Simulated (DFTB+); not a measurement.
**C5H10 (SMILES CC1(C)CC1): DFTB1**

Aim: the energy change on altering one bond length of C5H10 at DFTB1, from 2 runs. 

Program for the calculation: DFTB+ 25.1.

10 further runs of the same task are left out: 10 set aside as unsound or not needed.

## 1. The molecule

C5H10: 15 atoms, total charge 0, spin state singlet. As SMILES, `CC1(C)CC1`. The coordinates come from a GFN2-xTB relaxation.

Bond lengths: C1–C2 1.512 Å, C2–C3 1.512 Å, C2–C4 1.500 Å, C2–C5 1.500 Å, C4–C5 1.502 Å, C1–H6 1.087 Å, C1–H7 1.089 Å, C1–H8 1.089 Å, C3–H9 1.089 Å, C3–H10 1.087 Å, C3–H11 1.089 Å, C4–H12 1.080 Å, C4–H13 1.080 Å, C5–H14 1.080 Å, C5–H15 1.080 Å. Some angles: C1–C2–C3 113.6°, C1–C2–C4 118.3°, C1–C2–C5 118.3°, C3–C2–C4 118.3°, C3–C2–C5 118.3°, C4–C2–C5 60.1°, C2–C4–C5 60.0°, C2–C5–C4 60.0°, C2–C1–H6 110.9°, C2–C1–H7 110.4°.

## 2. Energy and forces at DFTB1

mol.gen

```
15 C
C H
   1  1     -1.129190     -0.851540     -0.642290
   2  1      0.009800     -0.054110     -0.048010
   3  1      1.371650     -0.479980     -0.548140
   4  1     -0.113190      0.411590      1.372710
   5  1     -0.216270      1.399540      0.246030
   6  2     -2.085940     -0.507240     -0.257630
   7  2     -1.137920     -0.750740     -1.726900
   8  2     -1.020440     -1.907780     -0.398950
   9  2      1.551890     -1.527740     -0.310780
  10  2      2.157180      0.116250     -0.090330
  11  2      1.433910     -0.360300     -1.629050
  12  2     -1.011700      0.167250      1.919330
  13  2      0.773640      0.430670      1.988260
  14  2      0.601050      2.089000      0.097080
  15  2     -1.184460      1.825130      0.028670
```

dftb_in.hsd

```
# DFTB1 energy and gradient
Geometry = GenFormat {
  <<< "mol.gen"
}
Hamiltonian = DFTB {
  SCC = No
  SlaterKosterFiles = Type2FileNames {
    Prefix = "slakos/"
    Separator = ""
    Suffix = ".spl"
    LowerCaseTypeName = Yes
  }
  MaxAngularMomentum {
    C = "p"
    H = "s"
  }
  Charge = 0
  Filling = Fermi {
    Temperature [K] = 300
  }
}
Analysis {
  PrintForces = Yes
}
Options {
  WriteResultsTag = Yes
}
ParserOptions {
  ParserVersion = 14
}
```

Run with:

```
dftb+ > dftb.out
```

Output:

```text
|  DFTB+ development version (commit: a23bfb2)

Reading input file 'dftb_in.hsd'
Parser version: 14

--------------------------------------------------------------------------------
Reading SK-files:
./slakos/cc.spl
./slakos/ch.spl
./slakos/hh.spl
Done.

Processed input in HSD format written to 'dftb_pin.hsd'

Starting initialization...
--------------------------------------------------------------------------------
OpenMP threads:              1
Chosen random seed:          1863098274
Current stacksize:           unlimited
Mode:                        Static calculation
Self consistent charges:     No
Spin polarisation:           No
Nr. of up electrons:            15.000000
Nr. of down electrons:          15.000000
Periodic boundaries:         No
Electronic solver:           Relatively robust
Electronic temperature:              0.950045E-03 H      0.258520E-01 eV
Included shells:             C:  s, p
                             H:  s
Extra options:
                             Mulliken analysis
                             Force calculation
Force type                   original

--------------------------------------------------------------------------------

***  Geometry step: 0

Total Energy:                      -12.3318691663 H         -335.5672 eV
Extrapolated to 0K:                -12.3318691663 H         -335.5672 eV
Total Mermin free energy:          -12.3318691663 H         -335.5672 eV
Force related energy:              -12.3318691663 H         -335.5672 eV

--------------------------------------------------------------------------------
--------------------------------------------------------------------------------
--------------------------------------------------------------------------------
Missing                                +       0.00 (100.0%)       0.00 (100.0%)
Total                                  =       0.00 (100.0%)       0.00 (100.0%)
--------------------------------------------------------------------------------
```

detailed.out:

```text
Fermi distribution function

 Total charge:    -0.00000000

 Atomic gross charges (e)
 Atom           Charge
    1      -0.24791055
    2       0.02969365
    3      -0.24792916
    4      -0.22676717
    5      -0.22695921
    6       0.08598748
    7       0.08439743
    8       0.08438043
    9       0.08432633
   10       0.08600186
   11       0.08440542
   12       0.10253660
   13       0.10262175
   14       0.10261979
   15       0.10259536

Nr. of electrons (up):     30.00000000
Atom populations (up)
 Atom       Population
    1       4.24791055
    2       3.97030635
    3       4.24792916
    4       4.22676717
    5       4.22695921
    6       0.91401252
    7       0.91560257
    8       0.91561957
    9       0.91567367
   10       0.91399814
   11       0.91559458
   12       0.89746340
   13       0.89737825
   14       0.89738021
   15       0.89740464

l-shell populations (up)
 Atom Sh.   l       Population
    1   1   0       1.26771063
    1   2   1       2.98019992
    2   1   0       1.15890705
    2   2   1       2.81139930
    3   1   0       1.26771417
    3   2   1       2.98021498
    4   1   0       1.23963080
    4   2   1       2.98713637
    5   1   0       1.23965748
    5   2   1       2.98730173
    6   1   0       0.91401252
    7   1   0       0.91560257
    8   1   0       0.91561957
    9   1   0       0.91567367
   10   1   0       0.91399814
   11   1   0       0.91559458
   12   1   0       0.89746340
   13   1   0       0.89737825
   14   1   0       0.89738021
   15   1   0       0.89740464

Orbital populations (up)
 Atom Sh.   l   m       Population  Label
    1   1   0   0       1.26771063  s
    1   2   1  -1       0.99781414  p_y
    1   2   1   0       1.00302617  p_z
    1   2   1   1       0.97935960  p_x
    2   1   0   0       1.15890705  s
    2   2   1  -1       0.93114119  p_y
    2   2   1   0       0.96587544  p_z
    2   2   1   1       0.91438267  p_x
    3   1   0   0       1.26771417  s
    3   2   1  -1       1.00697485  p_y
    3   2   1   0       1.00510629  p_z
    3   2   1   1       0.96813385  p_x
    4   1   0   0       1.23963080  s
    4   2   1  -1       1.12796252  p_y
    4   2   1   0       0.86241689  p_z
    4   2   1   1       0.99675697  p_x
    5   1   0   0       1.23965748  s
    5   2   1  -1       0.88345601  p_y
    5   2   1   0       1.11174853  p_z
    5   2   1   1       0.99209719  p_x
    6   1   0   0       0.91401252  s
    7   1   0   0       0.91560257  s
    8   1   0   0       0.91561957  s
    9   1   0   0       0.91567367  s
   10   1   0   0       0.91399814  s
   11   1   0   0       0.91559458  s
   12   1   0   0       0.89746340  s
   13   1   0   0       0.89737825  s
   14   1   0   0       0.89738021  s
   15   1   0   0       0.89740464  s

Fermi level:                        -0.0792496947 H           -2.1565 eV
Band energy:                       -12.5372840961 H         -341.1569 eV
TS:                                  0.0000000000 H            0.0000 eV
Band free energy (E-TS):           -12.5372840961 H         -341.1569 eV
Extrapolated E(0K):                -12.5372840961 H         -341.1569 eV
Output electrons (q):     30.0000000000

Energy H0:                         -12.5372840961 H         -341.1569 eV
Total Electronic energy:           -12.5372840961 H         -341.1569 eV
Repulsive energy:                    0.2054149297 H            5.5896 eV
Total energy:                      -12.3318691663 H         -335.5672 eV
Extrapolated to 0:                 -12.3318691663 H         -335.5672 eV
Total Mermin free energy:          -12.3318691663 H         -335.5672 eV
Force related energy:              -12.3318691663 H         -335.5672 eV

Non-constrained calculation

Non-SCC calculation

Total Forces
    1      0.004965134707      0.005038276897      0.003960008962
    2      0.000711314749     -0.003682900421     -0.003487559740
    3     -0.006429993758      0.003181577099      0.003621268777
[... 11 lines of this table left out ...]
   15     -0.010025347503      0.002661146203     -0.001436065169

Maximal derivative component:        0.106031E-01 au

Dipole moment:    0.01253627   -0.06936041   -0.06182073 au
Dipole moment:    0.03186402   -0.17629660   -0.15713262 Debye
```

Wall time 0.08 s (1 thread of Intel Xeon Platinum 8375C at 2.90GHz (Ice Lake), shared host).

## 3. The distorted shape

dftb_in.hsd

```
Geometry = GenFormat {
  15 C
  C H
     1  1     -0.859677     -0.778249     -0.806252
     2  1      0.279313      0.019181     -0.211972
     3  1      1.641163     -0.406689     -0.712102
     4  1      0.156323      0.484881      1.208748
     5  1      0.053243      1.472831      0.082068
     6  2     -1.816427     -0.433949     -0.421592
     7  2     -0.868407     -0.677449     -1.890862
     8  2     -0.750927     -1.834489     -0.562912
     9  2      1.821403     -1.454449     -0.474742
    10  2      2.426693      0.189541     -0.254292
    11  2      1.703423     -0.287009     -1.793012
    12  2     -1.011700      0.167250      1.919330
    13  2      1.043153      0.503961      1.824298
    14  2      0.870563      2.162291     -0.066882
    15  2     -0.914947      1.898421     -0.135292
}
Hamiltonian = DFTB {
  SCC = No
  SlaterKosterFiles = Type2FileNames {
    Prefix = "slakos/"
    Separator = ""
    Suffix = ".spl"
    LowerCaseTypeName = Yes
  }
  MaxAngularMomentum {
    C = "p"
    H = "s"
  }
  Filling = Fermi {
    Temperature [K] = 300
  }
}
Analysis {
  PrintForces = Yes
}
Options {
  WriteResultsTag = Yes
}
ParserOptions {
  ParserVersion = 14
}
```

Run with:

```
dftb+ > dftb.out
```

Output:

```text
|  DFTB+ development version (commit: a23bfb2)

Reading input file 'dftb_in.hsd'
Parser version: 14

--------------------------------------------------------------------------------
Reading SK-files:
./slakos/cc.spl
./slakos/ch.spl
./slakos/hh.spl
Done.

Processed input in HSD format written to 'dftb_pin.hsd'

Starting initialization...
--------------------------------------------------------------------------------
OpenMP threads:              1
Chosen random seed:          1863098375
Current stacksize:           unlimited
Mode:                        Static calculation
Self consistent charges:     No
Spin polarisation:           No
Nr. of up electrons:            15.000000
Nr. of down electrons:          15.000000
Periodic boundaries:         No
Electronic solver:           Relatively robust
Electronic temperature:              0.950045E-03 H      0.258520E-01 eV
Included shells:             C:  s, p
                             H:  s
Extra options:
                             Mulliken analysis
                             Force calculation
Force type                   original

--------------------------------------------------------------------------------

***  Geometry step: 0

Total Energy:                      -12.2990912760 H         -334.6753 eV
Extrapolated to 0K:                -12.2990912760 H         -334.6753 eV
Total Mermin free energy:          -12.2990912760 H         -334.6753 eV
Force related energy:              -12.2990912760 H         -334.6753 eV

--------------------------------------------------------------------------------
--------------------------------------------------------------------------------
--------------------------------------------------------------------------------
Missing                                +       0.00 (100.0%)       0.00 (100.0%)
Total                                  =       0.00 (100.0%)       0.00 (100.0%)
--------------------------------------------------------------------------------
```

detailed.out:

```text
Fermi distribution function

 Total charge:    -0.00000000

 Atomic gross charges (e)
 Atom           Charge
    1      -0.24597247
    2       0.03832372
    3      -0.24542454
    4      -0.20253544
    5      -0.21772389
    6       0.08610604
    7       0.08439032
    8       0.08457434
    9       0.08437936
   10       0.08599711
   11       0.08539690
   12       0.03437014
   13       0.11757050
   14       0.10532634
   15       0.10522157

Nr. of electrons (up):     30.00000000
Atom populations (up)
 Atom       Population
    1       4.24597247
    2       3.96167628
    3       4.24542454
    4       4.20253544
    5       4.21772389
    6       0.91389396
    7       0.91560968
    8       0.91542566
    9       0.91562064
   10       0.91400289
   11       0.91460310
   12       0.96562986
   13       0.88242950
   14       0.89467366
   15       0.89477843

l-shell populations (up)
 Atom Sh.   l       Population
    1   1   0       1.26776212
    1   2   1       2.97821035
    2   1   0       1.15837762
    2   2   1       2.80329866
    3   1   0       1.26748383
    3   2   1       2.97794071
    4   1   0       1.28081977
    4   2   1       2.92171567
    5   1   0       1.23920313
    5   2   1       2.97852075
    6   1   0       0.91389396
    7   1   0       0.91560968
    8   1   0       0.91542566
    9   1   0       0.91562064
   10   1   0       0.91400289
   11   1   0       0.91460310
   12   1   0       0.96562986
   13   1   0       0.88242950
   14   1   0       0.89467366
   15   1   0       0.89477843

Orbital populations (up)
 Atom Sh.   l   m       Population  Label
    1   1   0   0       1.26776212  s
    1   2   1  -1       0.99738302  p_y
    1   2   1   0       1.00306426  p_z
    1   2   1   1       0.97776307  p_x
    2   1   0   0       1.15837762  s
    2   2   1  -1       0.93038602  p_y
    2   2   1   0       0.95880093  p_z
    2   2   1   1       0.91411171  p_x
    3   1   0   0       1.26748383  s
    3   2   1  -1       1.00676641  p_y
    3   2   1   0       1.00434655  p_z
    3   2   1   1       0.96682776  p_x
    4   1   0   0       1.28081977  s
    4   2   1  -1       1.12614838  p_y
    4   2   1   0       0.85169878  p_z
    4   2   1   1       0.94386852  p_x
    5   1   0   0       1.23920313  s
    5   2   1  -1       0.88322824  p_y
    5   2   1   0       1.10360354  p_z
    5   2   1   1       0.99168897  p_x
    6   1   0   0       0.91389396  s
    7   1   0   0       0.91560968  s
    8   1   0   0       0.91542566  s
    9   1   0   0       0.91562064  s
   10   1   0   0       0.91400289  s
   11   1   0   0       0.91460310  s
   12   1   0   0       0.96562986  s
   13   1   0   0       0.88242950  s
   14   1   0   0       0.89467366  s
   15   1   0   0       0.89477843  s

Fermi level:                        -0.1194373870 H           -3.2501 eV
Band energy:                       -12.4855425174 H         -339.7489 eV
TS:                                  0.0000000000 H            0.0000 eV
Band free energy (E-TS):           -12.4855425174 H         -339.7489 eV
Extrapolated E(0K):                -12.4855425174 H         -339.7489 eV
Output electrons (q):     30.0000000000

Energy H0:                         -12.4855425174 H         -339.7489 eV
Total Electronic energy:           -12.4855425174 H         -339.7489 eV
Repulsive energy:                    0.1864512413 H            5.0736 eV
Total energy:                      -12.2990912760 H         -334.6753 eV
Extrapolated to 0:                 -12.2990912760 H         -334.6753 eV
Total Mermin free energy:          -12.2990912760 H         -334.6753 eV
Force related energy:              -12.2990912760 H         -334.6753 eV

Non-constrained calculation

Non-SCC calculation

Total Forces
    1      0.004918426529      0.005182226481      0.003119248515
    2     -0.002411904105     -0.005291341765     -0.001446469552
    3     -0.006040222043      0.002467274518      0.004642824327
[... 11 lines of this table left out ...]
   15     -0.009926180774      0.002738960210     -0.002305845868

Maximal derivative component:        0.804254E-01 au

Dipole moment:    0.13996046   -0.02838928   -0.18344734 au
Dipole moment:    0.35574403   -0.07215835   -0.46627668 Debye
```

It took 0.08 s on 1 thread of Intel Xeon Platinum 8375C at 2.90GHz (Ice Lake), shared host.

## 4. Results

At DFTB1:

| quantity | value |
| --- | --- |
| first shape: total energy | -12.33187 Eh |
| first shape: dipole moment | 0.24 D |
| first shape: HOMO energy | -7.29 eV |
| first shape: LUMO energy | 2.97 eV |
| first shape: HOMO–LUMO gap | 10.26 eV |
| first shape: largest force on an atom | 0.597 eV/Å |
| distorted shape: total energy | -12.29909 Eh |
| distorted shape: dipole moment | 0.59 D |
| distorted shape: HOMO energy | -7.28 eV |
| distorted shape: LUMO energy | 0.78 eV |
| distorted shape: HOMO–LUMO gap | 8.07 eV |
| distorted shape: largest force on an atom | 4.796 eV/Å |
| energy change with the C4–H12 bond stretched from 1.080 to 1.404 Å | 0.892 eV |

What this shows: With the C4–H12 bond stretched from 1.080 to 1.404 Å the energy rises by 0.89 eV (86.1 kJ/mol). The first shape isn't relaxed at this level, so the change isn't measured from a minimum. The largest force (first shape) is 0.60 eV/Å: the shape isn't a stationary point for this species at this level. The dipole (first shape) comes from point charges on the atoms alone, without atomic dipoles, so it is partial. Mulliken charges (first shape) run from -0.25 on C3 to +0.10 on H13. The dipole (distorted shape) comes from point charges on the atoms alone, without atomic dipoles, so it is partial. Mulliken charges (distorted shape) run from -0.25 on C1 to +0.12 on H13.
